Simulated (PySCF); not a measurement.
Gas-phase reaction: 2 AlHCl2 + C4H6 (cyclic) = 2 AlCl2 + C4H8 (cis-2-butene)

Energies from PySCF, thermal terms from the rigid-rotor harmonic-oscillator model, ideal gas at 1 bar. † marks an energy on the PBE0/def2-TZVP geometry and frequencies; other levels use their own. MP2 and CCSD(T) freeze the core. Open shells (unrestricted): AlCl2 (multiplicity 2); the rest are closed-shell singlets. B3LYP is the form with VWN-RPA correlation. AlHCl2: computed as isolated molecules; such fragments, hydroxides, amides, oligomers or adducts are transient or little studied in the gas. MP2 isn't extrapolated to the basis-set limit. CCSD(T) isn't extrapolated to the basis-set limit.

```tsv
level	ΔH°(298 K), kJ
B3LYP/def2-TZVP†	(withheld)
CCSD(T)/def2-SVP†	107
MP2/def2-TZVPP†	99
PBE/def2-SVP	(withheld)
PBE0/def2-QZVP†	76
PBE0/def2-TZVP	(withheld)
ωB97X-V/def2-TZVP†	116
```

Q: Complete the blanks.

A: 
- B3LYP/def2-TZVP†, ΔH°(298 K), kJ: 78
- PBE/def2-SVP, ΔH°(298 K), kJ: 84
- PBE0/def2-TZVP, ΔH°(298 K), kJ: 77
